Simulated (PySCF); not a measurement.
A species of formula C4H9NO has this rotational fingerprint, computed with PySCF, PBE0-D3(BJ)/def2-SVP geometry optimisation, gas phase:

- Rotational constants: A = 4932, B = 4648, C = 2706 MHz
- Dipole components: |μa| = 0.37 D, |μb| = 0.00 D, |μc| = 1.20 D
- Inertial defect: -24.43 u·Å²
- κ: 0.74

Problem. Which candidate fits, each taken in the one conformer that was computed?
A. `[CH3:1][CH2:2][C:3](=[O:4])[NH:5][CH3:6]` with C1–C2–C3–O4 -8°, C2–C3–N5–C6 179° (N-methylpropionamide)
B. `[CH3:1][CH2:2][CH2:3][C:4]([NH2:5])=[O:6]` with C1–C2–C3–C4 -176°, C2–C3–C4–N5 -171°
C. `[CH3:1][CH2:2][NH:3][C:4]([CH3:5])=[O:6]` with C1–C2–N3–C4 99°, C2–N3–C4–C5 -175° (N-ethylacetamide)
D. `[CH3:1][CH:2]([CH3:3])[C:4]([NH2:5])=[O:6]` with C1–C2–C4–N5 85°
E. `[CH2:1]1[CH2:2][O:3][CH2:4][CH2:5][NH:6]1` with N6–C1–C2–O3 -54°, C1–C2–O3–C4 57°, C2–O3–C4–C5 -58°, O3–C4–C5–N6 54°

Solution. E. It is C1COCCN1, an asymmetric top, point group Cs. The candidates at the same level (rigid rotor, commonest isotopes):

```
     SMILES  A (MHz)  B (MHz)  C (MHz)  μa (D)  μb (D)  μc (D)  Δ (u·Å²)  point group                        rotor
CC(C)C(N)=O     4896     2947     2316    0.12    3.08    1.92    -56.46           C1               asymmetric top
  CCCC(N)=O     8817     1845     1573    0.43    3.58    0.05     -9.92            –  near-prolate asymmetric top
   C1COCCN1     4932     4648     2706    0.37    0.00    1.20    -24.43           Cs               asymmetric top
  CCNC(C)=O     7396     2100     1873    0.91    3.49    0.10    -39.08           C1  near-prolate asymmetric top
  CCC(=O)NC     9364     2075     1757    1.01    3.51    0.02     -9.92      near Cs  near-prolate asymmetric top
```

`CCCC(N)=O` has A 79 % too high; `CCNC(C)=O` has B 55 % too low; `CC(C)C(N)=O` has B 37 % too low; `CCC(=O)NC` has A 90 % too high. In the right answer the mirror of this Cs structure is the ac plane, so μb vanishes by symmetry. No structure here is proved a minimum.

Run times: 5 timed runs behind this (PBE0-D3(BJ)/def2-SVP geometry optimisation; inputs of 15 atoms) took 40 to 95 s of wall time each (median 62 s), on one thread of various Arm Neoverse and Intel Xeon processors (where recorded). Some hosts were shared with other jobs, which can slow a run.
